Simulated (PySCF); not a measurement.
Homolysis of single bonds, series silaethenyl-X. Gas-phase values, no solvent. One relaxed conformer stands for each flexible species; it need not be the lowest. Strings in code marks are SMILES.

A: whole molecule (`C=[SiH]C#N`)
B: whole molecule (`C=[SiH2]`)
C: radical fragment (`[SiH3]`)
D: whole molecule (`C#C[SiH]=C`)

Question: Rank these by dipole moment (lowest first), as PBE-D3(BJ)/def2-TZVP // PBE0-D3(BJ)/def2-TZVP in PySCF 2.14.0 gives it.

Answer: C (0.03 D), B (0.60 D), D (1.06 D), A (3.12 D)
